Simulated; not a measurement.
Input:
A basis named .json is the Basis Set Exchange file of that set.

Input:
```yaml
crystal:
  periodic: [false, false, false]
  atoms:
    - {symbol: C, position_ang: [-1.14659696, 0.19791697, -0.22441083]}
    - {symbol: C, position_ang: [0.29908017, 0.28010746, 0.19941501]}
    - {symbol: O, position_ang: [1.10260842, -0.59140783, 0.04547012]}
    - {symbol: H, position_ang: [-1.30678397, 1.04312765, -0.90390711]}
    - {symbol: H, position_ang: [-1.73428594, 0.36827811, 0.68517969]}
    - {symbol: H, position_ang: [-1.36107743, -0.76000289, -0.68891824]}
    - {symbol: H, position_ang: [0.66638069, 1.21171322, 0.69385963]}
basis:
  gaussian:
    orbitals: cc-pwCVTZ.json
total_charge: 1
magnetization: {spin_polarized: true, initial_magnetization: 1}
correlation: {method: ccsd_t, frozen_orbitals: {C: 0, H: 0, O: 0}}
```

What final total energy does it print?

-153.37249 Eh (CCSD(T,full)/cc-pwCVTZ).
